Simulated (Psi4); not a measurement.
# HF/aug-cc-pVTZ run of HCl (hydrogen chloride)

What is the vertical electron affinity of HCl (hydrogen chloride) at HF/aug-cc-pVTZ? Input form: a Python script.

The results are computed with Psi4 1.11.

## Step 1: Starting point

HCl: 2 atoms, total charge 0, spin state singlet. As SMILES, `Cl`. The coordinates come from a PBE0-D4/def2-TZVP relaxation.

Bond lengths: Cl1–H2 1.279 Å.

## Step 2: The energy at HF/aug-cc-pVTZ

Input file clh.py:

```python
import psi4

psi4.set_memory(1600000000)
psi4.set_num_threads(1)
psi4.core.set_output_file('run.log', False)

mol = psi4.geometry("""
0 1
Cl     1.03179046    -0.33731611     0.53063510
H     -1.03179046     0.33731611    -0.53063510
units au
symmetry c1
""")

psi4.set_options({
    'basis': 'aug-cc-pVTZ',
    'puream': True,
    'scf_type': 'pk',
})

energy_value = psi4.energy("scf")
print(f'scf energy: {energy_value:.10f} Eh')
```

Started as:

```sh
$ python clh.py
```

run.log:

```text
=> Loading Basis Set <=

    Name: AUG-CC-PVTZ
    Role: ORBITAL
    Keyword: BASIS

         ---------------------------------------------------------
                                   SCF
                              RHF Reference
                        1 Threads,   1525 MiB Core
         ---------------------------------------------------------

  ==> Geometry <==

    Molecular point group: c1
    Full point group: C_inf_v

    Geometry (in Bohr), charge = 0, multiplicity = 1:

       Center              X                  Y                   Z               Mass
    ------------   -----------------  -----------------  -----------------  -----------------
         CL           0.000000000000     0.000000000000     0.067695947906    34.968852682000
         H           -0.000000000000    -0.000000000000    -2.348869648775     1.007825032230

  Running in c1 symmetry.

  Rotational constants: A = ************  B =     10.52329  C =     10.52329 [cm^-1]
  Rotational constants: A = ************  B = 315480.33126  C = 315480.33126 [MHz]
  Nuclear repulsion =    7.034776967508856

  Charge       = 0
  Multiplicity = 1
  Electrons    = 18
  Nalpha       = 9
  Nbeta        = 9

  ==> Algorithm <==

  SCF Algorithm Type is PK.
  DIIS enabled.
  MOM disabled.
  Fractional occupation disabled.
  Guess Type is SAD.
  Energy threshold   = 1.00e-06
  Density threshold  = 1.00e-06
  Integral threshold = 1.00e-12

  ==> Primary Basis <==

  Basis Set: AUG-CC-PVTZ
    Blend: AUG-CC-PVTZ
    Number of shells: 25
    Number of basis functions: 73
    Number of Cartesian functions: 84
    Spherical Harmonics?: true
    Max angular momentum: 3

  ==> Integral Setup <==

  Using in-core PK algorithm.
   Calculation information:
      Number of atoms:                   2
      Number of AO shells:              25
      Number of primitives:             75
      Number of atomic orbitals:        84
      Number of basis functions:        73

      Integral cutoff                 1.00e-12
      Number of threads:                 1

  Performing in-core PK
  Using 7298102 doubles for integral storage.
  We computed 52975 shell quartets total.
  Whereas there are 52975 unique shell quartets.

  ==> DiskJK: Disk-Based J/K Matrices <==

    J tasked:                  Yes
    K tasked:                  Yes
    wK tasked:                  No
    Memory [MiB]:             1144
    Schwarz Cutoff:          1E-12

  Minimum eigenvalue in the overlap matrix is 3.7682267137E-04.
  Reciprocal condition number of the overlap matrix is 7.7190449255E-05.
    Using symmetric orthogonalization.

  ==> Pre-Iterations <==

  SCF Guess: Superposition of Atomic Densities via on-the-fly atomic UHF (no occupation information).

   -------------------------
    Irrep   Nso     Nmo
   -------------------------
     A         73      73
   -------------------------
    Total      73      73
   -------------------------

  ==> Iterations <==

                        Total Energy        Delta E     RMS |[F,P]|

   @RHF iter SAD:  -459.91231648854279   -4.59912e+02   0.00000e+00
   @RHF iter   1:  -460.08677141378172   -1.74455e-01   2.42879e-03 DIIS/ADIIS
   @RHF iter   2:  -460.10490811247615   -1.81367e-02   9.56256e-04 DIIS/ADIIS
   @RHF iter   3:  -460.10721892336733   -2.31081e-03   1.96423e-04 DIIS/ADIIS
   @RHF iter   4:  -460.10752584505184   -3.06922e-04   5.05595e-05 DIIS
   @RHF iter   5:  -460.10754965050194   -2.38055e-05   6.65558e-06 DIIS
   @RHF iter   6:  -460.10755002420370   -3.73702e-07   1.17875e-06 DIIS
   @RHF iter   7:  -460.10755003269162   -8.48792e-09   3.20769e-07 DIIS
  Energy and wave function converged.

  ==> Post-Iterations <==

    Orbital Energies [Eh]
    ---------------------

    Doubly Occupied:

       1A   -104.850755     2A    -10.575509     3A     -8.042617
       4A     -8.040491     5A     -8.040491     6A     -1.116889
       7A     -0.624759     8A     -0.477152     9A     -0.477152

    Virtual:

      10A      0.029442    11A      0.105781    12A      0.115468
      13A      0.115468    14A      0.145030    15A      0.192326
      16A      0.239424    17A      0.239424    18A      0.347751
      19A      0.349706    20A      0.349706    21A      0.430157
      22A      0.436309    23A      0.436309    24A      0.623361
      25A      0.629935    26A      0.629935    27A      0.666497
      28A      0.853938    29A      0.853938    30A      0.860923
      31A      0.860923    32A      0.919359    33A      0.934997
      34A      0.934997    35A      0.968505    36A      0.968505
      37A      1.088560    38A      1.188703    39A      1.188703
      40A      1.294492    41A      1.294492    42A      1.302228
      43A      1.374416    44A      1.374416    45A      1.758043
      46A      1.758043    47A      1.770470    48A      1.861147
      49A      2.504663    50A      2.514773    51A      2.514773
      52A      2.559888    53A      2.559888    54A      2.834432
      55A      2.834432    56A      2.911843    57A      3.027720
      58A      3.027720    59A      3.056455    60A      3.056455
      61A      3.062064    62A      3.062064    63A      3.302133
      64A      3.614011    65A      3.907577    66A      3.907577
      67A      4.389220    68A      4.389220    69A      4.488851
      70A      4.488851    71A      4.753600    72A      5.128003
      73A      7.495529

    Final Occupation by Irrep:
              A
    DOCC [     9 ]
    NA   [     9 ]
    NB   [     9 ]

  @RHF Final Energy:  -460.10755003269162

   => Energetics <=

    Nuclear Repulsion Energy =              7.0347769675088561
    One-Electron Energy =                -649.7929975801769160
    Two-Electron Energy =                 182.6506705799764632
    Total Energy =                       -460.1075500326916199

Computation Completed

Properties will be evaluated at   0.000000,   0.000000,   0.000000 [a0]

Properties computed using the SCF density matrix

 Multipole Moments:

 ------------------------------------------------------------------------------------
     Multipole            Electronic (a.u.)      Nuclear  (a.u.)        Total (a.u.)
 ------------------------------------------------------------------------------------

 L = 1.  Multiply by 2.5417464519 to convert [e a0] to [Debye]
 Dipole X            :          0.0000000           -0.0000000            0.0000000
 Dipole Y            :         -0.0000000           -0.0000000           -0.0000000
 Dipole Z            :          0.7243852           -1.1980385           -0.4736534
 Magnitude           :                                                    0.4736534

 ------------------------------------------------------------------------------------

	total time  =          2 seconds =       0.03 minutes
```

Standard output:

```text
scf energy: -460.1075500327 Eh
```

It took 3.9 s on 1 thread of AMD EPYC 7B13 (Zen 3), shared host; peak memory 0.43 GiB.

## Step 3: The doublet anion, same level

Input file clh.py:

```python
import psi4

psi4.set_memory(1600000000)
psi4.set_num_threads(1)
psi4.set_output_file('run.log', False)

mol = psi4.geometry("""
-1 2
Cl     1.03179046    -0.33731611     0.53063510
H     -1.03179046     0.33731611    -0.53063510
units bohr
symmetry c1
""")

psi4.set_options({
    'basis': 'aug-cc-pVTZ',
    'reference': 'uhf',
    'puream': True,
    'scf_type': 'pk',
    'maxiter': 100,
})

result = psi4.energy('scf')
print(f'total energy {result:.8f} hartree = {result * 27.211386:.5f} eV')
```

Started as:

```sh
$ python clh.py
```

run.log:

```text
[...]
  Running in c1 symmetry.
[...]
  Nuclear repulsion =    7.034776967508856
[...]
  Multiplicity = 2
[...]
  Nalpha       = 10
  Nbeta        = 9
[...]
    Number of basis functions: 73
[...]
   @UHF iter   1:  -460.03849502646574   -1.26179e-01   2.65189e-03 DIIS/ADIIS
[...]
   @UHF iter   9:  -460.07913115441568   -1.10254e-07   6.07814e-07 DIIS
[...]
   @S^2 Observed:                7.503328374E-01
[...]
    Orbital Energies [Eh]
    ---------------------
    Alpha Occupied:
       1A   -104.694957     2A    -10.420698     3A     -7.887579
       4A     -7.885290     5A     -7.885290     6A     -0.964819
       7A     -0.470603     8A     -0.324898     9A     -0.324898
      10A      0.027268
    Alpha Virtual:
      11A      0.207329    12A      0.224311    13A      0.224311
      14A      0.270744    15A      0.329275    16A      0.386121
      17A      0.386121    18A      0.492561    19A      0.492561
      20A      0.493260    21A      0.571329    22A      0.577699
      23A      0.577699    24A      0.771842    25A      0.775172
[...]
  @UHF Final Energy:  -460.07913115441568
   => Energetics <=
    Nuclear Repulsion Energy =              7.0347769675088561
    One-Electron Energy =                -652.5447429815237683
    Two-Electron Energy =                 185.4308348595993152
    Total Energy =                       -460.0791311544156201
  UHF NO Occupations:
  HONO-2 :    8  A 1.9999623
  HONO-1 :    9  A 1.9999168
  HONO-0 :   10  A 1.0000000
  LUNO+0 :   11  A 0.0000832
  LUNO+1 :   12  A 0.0000377
[...]
 Multipole Moments:
 ------------------------------------------------------------------------------------
     Multipole            Electronic (a.u.)      Nuclear  (a.u.)        Total (a.u.)
 ------------------------------------------------------------------------------------
 L = 1.  Multiply by 2.5417464519 to convert [e a0] to [Debye]
 Dipole X            :          0.0000000           -0.0000000            0.0000000
 Dipole Y            :         -0.0000000           -0.0000000           -0.0000000
 Dipole Z            :          3.7787679           -1.1980385            2.5807293
 Magnitude           :                                                    2.5807293
[...]
```

Standard output:

```text
total energy -460.07913115 hartree = -12519.39083 eV
```

Wall time 3.9 s (1 thread of AMD EPYC 7B13 (Zen 3), shared host); peak memory 0.43 GiB.

## Step 4: Summary of results

Level: HF/aug-cc-pVTZ.

| quantity | value |
| --- | --- |
| singlet HCl: total energy | -460.10755 Eh |
| singlet HCl: dipole moment | 1.20 D |
| singlet HCl: HOMO energy | -12.98 eV |
| singlet HCl: LUMO energy | 0.80 eV |
| singlet HCl: HOMO–LUMO gap | 13.79 eV |
| doublet anion: total energy | -460.07913 Eh |
| doublet anion: HOMO energy (highest over α and β) | 0.74 eV |
| doublet anion: LUMO energy (lowest over α and β) | 4.39 eV |
| doublet anion: ⟨S²⟩ | 0.750 |
| vertical electron affinity (to the doublet anion) | -0.773 eV |

In words: The anion lies 0.77 eV (74.6 kJ/mol) above the neutral: the electron isn't bound at this level, and such a value depends on the basis. Hartree–Fock misses the correlation that binds many anions. The HOMO (doublet anion) lies at positive energy, 0.74 eV: the electron is unbound at this level or held by a compact basis; values depend on the basis.
